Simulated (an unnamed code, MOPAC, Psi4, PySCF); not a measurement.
Reaction (SMILES): C1SC1 → C1S[CH]1 + H atom (the C-H bond breaks)

Wanted: bond dissociation energy (enthalpy at 298 K), in kcal/mol. Set-up: spin-orbit terms left out; UHF or UKS for open shells; six Cartesian d functions in 6-31G* and its kin unless marked 5d; dispersion terms only where a functional's name holds one; non-relativistic; valence correlation only. Basis-set limits of correlation are two-point, X^-3; Hartree-Fock from the larger set. [CCSD(T)-MP2]/basis is that difference in the basis named. First-principles rows: single points at B3LYP-D3(BJ) geometries (unnamed code), with unscaled harmonic terms from B3LYP/6-31G* (unnamed code) at its own minima. Semi-empirical rows: MOPAC heats of formation at their own minima for 298 K.

| species | coefficient | E at wB97X-D/6-31G* (Psi4), Eh | E at M06-2X/def2-TZVPD (PySCF), Eh | H(298 K) - E, kcal/mol | heat of formation at AM1 (MOPAC), kcal/mol |
|---|---|---|---|---|---|
| C1CS1 | -1 | -476.73804 | -476.77192 | 37.46 | 30.70 |
| [CH]1CS1 | +1 | -476.06346 | -476.10104 | 28.92 | 62.83 |
| H atom | +1 | -0.50061 | -0.49815 | 1.48 | 52.10 |

Coupled cluster (unnamed code) is a level with limits of its own, used here on species with T1 under 0.025 (0.045 for open shells) and stable references: RI-MP2/CBS(cc-pV(T+d)Z,cc-pV(Q+d)Z)+[CCSD(T)-MP2]/cc-pV(T+d)Z. Value to compare with, RI-MP2/CBS(cc-pV(T+d)Z,cc-pV(Q+d)Z)+[CCSD(T)-MP2]/cc-pV(T+d)Z (unnamed code): 102.4 kcal/mol. 1 Eh = 627.5095 kcal/mol.

Compute it at each level from the table, and compare with RI-MP2/CBS(cc-pV(T+d)Z,cc-pV(Q+d)Z)+[CCSD(T)-MP2]/cc-pV(T+d)Z (unnamed code).


- wB97X-D/6-31G*: the sum of coefficient times E is 0.17397 Eh, or 109.17 kcal/mol; the thermal terms add -7.06. Result: 102.1 kcal/mol. Its difference against RI-MP2/CBS(cc-pV(T+d)Z,cc-pV(Q+d)Z)+[CCSD(T)-MP2]/cc-pV(T+d)Z (unnamed code) is -0.3 kcal/mol.
- M06-2X/def2-TZVPD: the sum of coefficient times E is 0.17273 Eh, or 108.39 kcal/mol; the thermal terms add -7.06. Result: 101.3 kcal/mol. Its difference against RI-MP2/CBS(cc-pV(T+d)Z,cc-pV(Q+d)Z)+[CCSD(T)-MP2]/cc-pV(T+d)Z (unnamed code) is -1.1 kcal/mol.
- AM1: the sum of coefficient times heat of formation is 84.23 kcal/mol; it needs no thermal term. Its difference against RI-MP2/CBS(cc-pV(T+d)Z,cc-pV(Q+d)Z)+[CCSD(T)-MP2]/cc-pV(T+d)Z (unnamed code) is -18.2 kcal/mol.
